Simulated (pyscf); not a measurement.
# Hydrogen shift: `[CH2]=[C]=[C]=[CH2]` → `[CH][CH]=[C]=[CH2]` [singlet]

Gas phase, singlet surface, charge 0. Bonds broken: C1–H5. Bonds formed: C2–H5. Optimised with ωB97X-D3(BJ)/def2-SVP in PySCF. Correlated levels are frozen-core, on RHF or UHF. ΔMP2 is the change of the MP2 total energy from the triple- to the quadruple-zeta basis.

Transition state (Å):

```xyz
8

C      0.1674    -1.7949    -1.0586
C      0.0152    -0.7007    -0.2141
C     -0.4654     0.0156     0.7636
C     -0.9758     0.7800     1.7002
H      1.0983    -0.5196    -0.5953
H     -0.0374    -1.4599    -2.1007
H     -0.8540     0.5369     2.7633
H     -1.5452     1.6856     1.4556
```

One imaginary mode, 366i cm⁻¹; descent along it reached the two sides named.

```tsv
bond	change	reactant side (Å)	saddle	product side
C1–H5	breaks	1.096	1.646	2.277
C2–H5	forms	2.105	1.162	1.103
```

Electronic energies relative to the reactant's lowest minimum found (kcal/mol):

```json
[
 {"level": "ωB97X-D3(BJ)/def2-TZVP", "barrier": "73.7", "reaction energy": "+59.3", "reverse barrier": "14.4"},
 {"level": "PBE/def2-TZVP", "barrier": "75.2", "reaction energy": "+66.4", "reverse barrier": "8.8"},
 {"level": "r²SCAN/def2-TZVP", "barrier": "76.0", "reaction energy": "+65.6", "reverse barrier": "10.3"},
 {"level": "B3LYP-D3(BJ)/def2-TZVP", "barrier": "75.7", "reaction energy": "+63.0", "reverse barrier": "12.7"},
 {"level": "PBE0-D3(BJ)/def2-TZVP", "barrier": "75.4", "reaction energy": "+64.1", "reverse barrier": "11.3"},
 {"level": "M06-2X/def2-TZVP", "barrier": "75.8", "reaction energy": "+63.4", "reverse barrier": "12.3"},
 {"level": "ωB97M-D3(BJ)/def2-TZVP", "barrier": "73.3", "reaction energy": "+59.3", "reverse barrier": "13.9"},
 {"level": "HF/def2-TZVP", "barrier": "70.9", "reaction energy": "+50.9", "reverse barrier": "20.0"},
 {"level": "MP2/def2-QZVPP", "barrier": "80.1", "reaction energy": "+66.3", "reverse barrier": "13.8"},
 {"level": "CCSD/def2-TZVPP", "barrier": "75.4", "reaction energy": "+60.6", "reverse barrier": "14.9"},
 {"level": "CCSD(T)/def2-TZVPP", "barrier": "76.3", "reaction energy": "+62.1", "reverse barrier": "14.2"},
 {"level": "CCSD(T)/def2-TZVPP + ΔMP2(QZVPP)", "barrier": "76.2", "reaction energy": "+62.3", "reverse barrier": "13.9"}
]
```

With CCSD(T)/def2-TZVPP + ΔMP2(QZVPP) energies and thermal terms (ideal gas, 1 atm, RRHO with modes under 100 cm⁻¹ raised to 100, one conformer, R ln 2 for rigid chiral ones), in kcal/mol:

```
T (K)   ΔH‡   ΔG‡     ΔH     ΔG
-----  ----  ----  -----  -----
298    72.9  71.7  +60.8  +59.5
600    72.7  70.5  +61.0  +58.0
900    72.5  69.5  +61.2  +56.5
1200   72.2  68.5  +61.4  +54.9
```

H₂C=C=C=CH₂ lies 7.2 kcal/mol over its isomer HC≡C–CH=CH₂, and others may lie lower still (electronic energy, ωB97M-D3(BJ)). :HC–CH=C=CH₂ [singlet] lies 66.6 kcal/mol over its isomer HC≡C–CH=CH₂, and others may lie lower still (electronic energy, ωB97M-D3(BJ)). This is the saddle that the search found; another between the same sides may lie lower. A restricted singlet here is unstable towards spin polarisation, as is usual where a triplet lies low; its energy is less safe. The CCSD(T) − MP2 part came from the unnamed code, without density fitting, on the same reference.
